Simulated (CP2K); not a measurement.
# N2O (nitrous oxide) at 4 levels

We compute a comparison of 4 runs (AM1, GFN1-xTB, PM3, PM6) of N2O (nitrous oxide). 

The results are computed with CP2K 2026.2.

7 further runs of the same task are left out: 6 that didn't finish, 1 set aside as unsound or not needed.

## 1. The structure to begin with

N2O has 3 atoms, charge 0, and is taken as a singlet. SMILES: `N#[N+][O-]`. The N2–O3 distance was set to 2.584 Å, away from the relaxed value. At this shape a bond of the SMILES string is far longer than usual.

Bond lengths: N1–N2 1.118 Å.

## 2. The energy at AM1 (run 1)

The input, run.inp:

```
&FORCE_EVAL
    METHOD QUICKSTEP
    &DFT
        ! Quickstep
        &QS
            METHOD AM1
            EPS_DEFAULT 1.0E-10
            &SE
                &COULOMB
                    CUTOFF [angstrom] 50
                    RC_RANGE [angstrom] 0
                &END COULOMB
                &EXCHANGE
                    CUTOFF [angstrom] 50
                    RC_RANGE [angstrom] 0
                &END EXCHANGE
            &END SE
        &END QS
        &POISSON
            PERIODIC NONE
            POISSON_SOLVER ANALYTIC
        &END POISSON
        ! self-consistent field
        &SCF
            SCF_GUESS ATOMIC
            EPS_SCF 1.0E-06
            MAX_SCF 40
            &OT
                MINIMIZER CG
                PRECONDITIONER FULL_ALL
            &END OT
            &OUTER_SCF
                EPS_SCF 1.0E-06
                MAX_SCF 5
            &END OUTER_SCF
        &END SCF
        ! extra output
        &PRINT
            &MOMENTS
                PERIODIC F
                REFERENCE COM
                MAX_MOMENT 1
            &END MOMENTS
            &MO_CUBES
                NLUMO 1
                NHOMO -1
                WRITE_CUBE F
            &END MO_CUBES
            &HIRSHFELD OFF
            &END HIRSHFELD
        &END PRINT
    &END DFT
    &SUBSYS
        ! vacuum box
        &CELL
            ABC 17.7 19.3 16.5
            PERIODIC NONE
        &END CELL
        &COORD
            N      8.016990    11.280149     7.976597
            N      8.520290    10.295349     8.141697
            O      9.683009     8.019851     8.523403
        &END COORD
    &END SUBSYS
&END FORCE_EVAL

&GLOBAL
    PROJECT_NAME run
    RUN_TYPE ENERGY
    PRINT_LEVEL MEDIUM
&END GLOBAL
```

Command:

```sh
$ OMP_NUM_THREADS=1 cp2k.psmp run.inp > run.out
```

Log:

```text
CP2K| version string:                                       CP2K version 2026.2
[...]
 GLOBAL| Method name                                                        CP2K
[...]
 GLOBAL| Run type                                                         ENERGY
[...]
                             - Atoms:                                          3
[...]
                             - Spherical basis functions:                     12
[...]
 Number of electrons:                                                         16
[...]
     1 OT CG       0.15E+00    0.0     0.45151597       -24.0669565290 -2.41E+01
[...]
    31 OT CG       0.33E+00    0.0     0.00000061       -26.7486108778 -5.28E-11
  *** SCF run converged in    31 steps ***
  Core-core repulsion energy [eV]:                            520.33991273211541
  Core Hamiltonian energy [eV]:                             -1172.97224031095561
  Two-electron integral energy [eV]:                         -150.46878129574790
  Electronic energy [eV]:                                   -1248.20663095882946
  Total energy [eV]:                                         -727.86671822671406
  Atomic reference energy [eV]:                               733.29801526139352
  Heat of formation [kcal/mol]:                               125.24869498090759
[...]
 SE_DIPOLE| Moment [Debye]          0.06438735      -0.12599804       0.02112983
 SE_DIPOLE| Derivative [a.u.]       0.00000000       0.00000000       0.00000000
 *** WARNING in qs_scf_post_se.F:140 :: Printing of MO cube files not ***
 *** implemented for Semi-Empirical method.                           ***
 ENERGY| Total FORCE_EVAL ( QS ) energy [hartree]            -26.748610877845607
[...]
```

It took 1.5 s on 1 thread of AMD EPYC 9R14 (Zen 4), shared host; peak memory 0.19 GiB.

## 3. The energy at GFN1-xTB (run 2)

The input, run.inp:

```
&FORCE_EVAL
  METHOD QS
  &DFT
    CHARGE 0
    MULTIPLICITY 1
    &QS
      METHOD XTB
      EPS_DEFAULT 1.0E-10
      &XTB
        GFN_TYPE TBLITE
        &TBLITE
          METHOD GFN1
        &END
        CHECK_ATOMIC_CHARGES F
      &END
    &END
    &POISSON
      PERIODIC NONE
      POISSON_SOLVER ANALYTIC
    &END
    &SCF
      SCF_GUESS ATOMIC
      EPS_SCF 1.0E-07
      MAX_SCF 150
      ADDED_MOS 2
      &DIAGONALIZATION
        ALGORITHM STANDARD
      &END
      &MIXING
        METHOD DIRECT_P_MIXING
        ALPHA 0.4
      &END
    &END
    &PRINT
      &MOMENTS
        PERIODIC F
        REFERENCE COM
        MAX_MOMENT 1
      &END
      &MO ON
        ENERGIES T
        OCCUPATION_NUMBERS T
        NDIGITS 6
        &EACH
          QS_SCF 0
        &END
        ADD_LAST NUMERIC
      &END
      &HIRSHFELD OFF
      &END
    &END
  &END
  &SUBSYS
    &CELL
      ABC [angstrom] 11.7 13.3 10.5
      PERIODIC NONE
    &END
    &COORD
      N      5.016990     8.280149     4.976597
      N      5.520290     7.295349     5.141697
      O      6.683010     5.019851     5.523403
    &END
  &END
&END

&GLOBAL
  PROJECT_NAME run
  RUN_TYPE ENERGY
  PRINT_LEVEL MEDIUM
&END
```

Command:

```sh
$ OMP_NUM_THREADS=1 cp2k.psmp -i run.inp -o run.out
```

Log:

```text
CP2K| version string:                                       CP2K version 2026.2
[...]
 GLOBAL| Method name                                                        CP2K
[...]
 GLOBAL| Run type                                                         ENERGY
[...]
                             - Atoms:                                          3
[...]
                             - Spherical basis functions:                     12
[...]
 Number of electrons:                                                         16
[...]
  *** SCF run converged in    17 steps ***
[...]
  Fermi energy:                                                -0.54835376961151
[...]
 TB_DIPOLE| Moment [Debye]         -1.56036175       3.05363008      -0.51219669
 TB_DIPOLE| Derivative [a.u.]       0.00000000       0.00000000       0.00000000
[...]
 ENERGY| Total FORCE_EVAL ( QS ) energy [hartree]            -10.712143210484742
[...]
```

It took 0.88 s on 1 thread of AMD EPYC 9R14 (Zen 4), shared host; peak memory 0.19 GiB.

Run 3 isn't shown in full; the table further down has it.

## 4. A single-point energy at PM6 (run 4)

The input, mol.inp:

```
&FORCE_EVAL
    METHOD Quickstep
    &DFT
        ! Quickstep
        &QS
            METHOD PM6
            EPS_DEFAULT 1.0E-10
            &SE
                &COULOMB
                    CUTOFF [angstrom] 50
                    RC_RANGE [angstrom] 0
                &END
                &EXCHANGE
                    CUTOFF [angstrom] 50
                    RC_RANGE [angstrom] 0
                &END
            &END
        &END
        ! isolated system
        &POISSON
            PERIODIC NONE
            POISSON_SOLVER ANALYTIC
        &END
        &SCF
            SCF_GUESS ATOMIC
            EPS_SCF 1.0E-06
            MAX_SCF 100
            ADDED_MOS 8
            &DIAGONALIZATION
                ALGORITHM STANDARD
            &END
            &MIXING
                METHOD DIRECT_P_MIXING
                ALPHA 0.4
            &END
        &END
        ! extra output
        &PRINT
            &MOMENTS
                PERIODIC F
                REFERENCE COM
                MAX_MOMENT 1
            &END
            &MO ON
                ENERGIES T
                OCCUPATION_NUMBERS T
                NDIGITS 6
                &EACH
                    QS_SCF 0
                &END
                ADD_LAST NUMERIC
            &END
            &HIRSHFELD OFF
            &END
        &END
    &END
    &SUBSYS
        &CELL
            ABC 17.7 19.3 16.5
            PERIODIC NONE
        &END
        &COORD
            N      8.016990    11.280149     7.976597
            N      8.520290    10.295349     8.141697
            O      9.683009     8.019851     8.523403
        &END
    &END
&END

&GLOBAL
    PROJECT_NAME mol
    RUN_TYPE ENERGY
    PRINT_LEVEL MEDIUM
&END
```

Command:

```sh
$ OMP_NUM_THREADS=1 cp2k.psmp -i mol.inp > mol.out 2>&1
```

Log:

```text
CP2K| version string:                                       CP2K version 2026.2
[...]
 GLOBAL| Method name                                                        CP2K
[...]
 GLOBAL| Run type                                                         ENERGY
[...]
 *** WARNING in qs_environment.F:2210 :: More added MOs requested than     ***
 *** available. The full set of unoccupied MOs will be used. Use           ***
 *** 'ADDED_MOS -1' to always use all available MOs and to get rid of this ***
[...]
                             - Atoms:                                          3
[...]
                             - Spherical basis functions:                     12
[...]
 Number of electrons:                                                         16
[...]
     1 P_Mix/Diag. 0.40E+00    0.0     0.97676700       -20.7371418610 -2.07E+01
[...]
    16 DIIS/Diag.  0.54E-07    0.0     0.00000023       -23.5296034759 -2.96E-12
  *** SCF run converged in    16 steps ***
  Core-core repulsion energy [eV]:                            501.87406057014499
  Core Hamiltonian energy [eV]:                             -1029.76760962092089
  Two-electron integral energy [eV]:                         -224.75904624999578
  Electronic energy [eV]:                                   -1142.14713274591873
  Total energy [eV]:                                         -640.27307217577379
  Atomic reference energy [eV]:                               649.41311626139361
  Heat of formation [kcal/mol]:                               210.77444052172240
[...]
 SE_DIPOLE| Moment [Debye]          0.25505086      -0.49912892       0.08371741
 SE_DIPOLE| Derivative [a.u.]       0.00000000       0.00000000       0.00000000
 ENERGY| Total FORCE_EVAL ( QS ) energy [hartree]            -23.529603475918286
[...]
```

Wall time 0.88 s (1 thread of AMD EPYC 9R14 (Zen 4), shared host); peak memory 0.19 GiB.

## 5. All runs side by side

```csv
run,level,SCF convergence threshold,iteration cap,energy (Eh),dipole moment (D),heat of formation (kcal/mol),wall time
1,AM1,1e-06,40,-26.748611,0.14,125.2,1.5 s
2,GFN1-xTB,1e-07,150,-10.712143,3.47,–,0.88 s
3,PM3,1e-07,40,-22.478165,0.18,122.0,1.6 s
4,PM6,1e-06,100,-23.529603,0.57,210.8,0.88 s
```

## 6. What came out

```
                quantity           value
     run 4: total energy    -23.52960 Eh
    run 4: dipole moment          0.57 D
      run 4: HOMO energy       -10.81 eV
      run 4: LUMO energy        -5.31 eV
    run 4: HOMO–LUMO gap         5.50 eV
run 4: heat of formation  210.8 kcal/mol
```

What this shows: The dipole moment (its size) runs from 0.14 D (AM1) to 3.47 D (GFN1-xTB). Some of these are taken from atomic charges alone. Force-field and semi-empirical energies have zeros of their own, so their totals don't compare. All runs together took 4.9 s, the longest 1.6 s.
